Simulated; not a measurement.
GaS (P6₃/mmc, No. 194) was calculated with HSE06-D3(BJ) (PAW).

Rigid layers of the crystal as relaxed at this level are moved apart or together:

```tsv
run	k mesh	layer repeat (Å)	energy against free layers (meV/Å²)	gap on the mesh (eV)
1	12×12×4	7.545	-26.33	2.099
2	12×12×4	7.745	-26.13	2.315
3	12×12×2	8.145	-22.49	2.670
4	12×12×2	8.745	-15.51	2.989
5	12×12×2	10.745	-3.94	3.265
```

The lowest energy of these points lies at a layer repeat of 7.54 Å.

Spin–orbit coupling is not included.
